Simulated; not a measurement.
**Worked example: the interaction energy**

The pair of CH3F (SMILES CF, atoms 1–5) and C2H7N (SMILES CNC, atoms 6–15), both closed shells, in one local arrangement (a lower one may exist), relaxed at PBE0-D4/def2-TZVP:

C1  (-0.101, -0.028, -2.393)
F2  (1.095, 0.565, -2.025)
H3  (-0.679, 0.689, -2.981)
H4  (-0.643, -0.308, -1.486)
H5  (0.119, -0.910, -2.999)
C6  (-0.423, 1.123, 1.148)
N7  (-0.587, -0.303, 0.970)
C8  (0.655, -1.029, 1.130)
H9  (-1.391, 1.623, 1.069)
H10  (0.222, 1.514, 0.357)
H11  (0.032, 1.400, 2.114)
H12  (-1.275, -0.653, 1.624)
H13  (1.348, -0.736, 0.338)
H14  (0.474, -2.102, 1.037)
H15  (1.155, -0.845, 2.096)
(Å)

Both fragments are computed in the basis of the whole pair.

Program: an electronic-structure code. Basis: def2-TZVPPD and def2-QZVPPD. Cores are frozen in the correlated methods.

Energies in eV:

| quantity | pair | first fragment | second fragment |
| --- | --- | --- | --- |
| Hartree–Fock, triple zeta (X = 3) | -7439.63020 | -3785.18379 | -3654.43163 |
| Hartree–Fock, quadruple zeta (X = 4) | -7439.95954 | -3785.34298 | -3654.60197 |
| MP2 correlation, X = 3 | -27.71060 | -11.85447 | -15.74621 |
| MP2 correlation, X = 4 | -29.59327 | -12.77217 | -16.70379 |
| CCSD(T) correlation, X = 3 | -30.09086 | -12.67167 | -17.30891 |

Question: Work out the interaction energy at the basis limit: extrapolate Hartree–Fock as E(X) = E∞ + A exp(−7.88 √X) and the MP2 correlation as E(X) = E∞ + B X^−2.97 (the exponents that Neese and Valeev fitted for def2-TZVPP and QZVPP, reused here for the diffuse sets), then add CCSD(T) − MP2 in triple zeta.

Answer: Each step is linear, so take the differences first (pair − first fragment − second fragment): Hartree–Fock -0.01478 (X = 3) and -0.01459 (X = 4); MP2 correlation -0.10992 and -0.11731; CCSD(T) correlation -0.11028.
Two points give E∞ = E(4) + w [E(4) − E(3)], with w = 1/(exp(7.88 (2 − √3)) − 1) = 0.1377 for Hartree–Fock and w = 1/((4/3)^2.97 − 1) = 0.7407 for the correlation.
Hartree–Fock: -0.01459 + 0.1377 × 0.00019 = -0.0146 eV.
MP2 correlation: -0.11731 + 0.7407 × (-0.00739) = -0.1228 eV.
CCSD(T) − MP2: -0.11028 − (-0.10992) = -0.0004 eV.
Sum: -0.0146 + (-0.1228) + (-0.0004) = -0.1378 eV, or -3.18 kcal/mol. Plain CCSD(T) in triple zeta gives -0.1251 eV, so the larger basis shifts the result by -0.0127 eV.

T1 diagnostic: at most 0.011.

For scale, one of the runs: CCSD(T)/def2-TZVPPD, 358 basis functions, launched by `dft run in.yaml --threads 2 --pin off --events-out ev --progress --plain --max-ram 20480MiB --backend cuda --devices 0, --max-vram 18GiB`. Time: 8 s of wall clock on 2 CPU threads and a share of one NVIDIA H100; the host was shared. Peak host memory: 0.84 GiB.
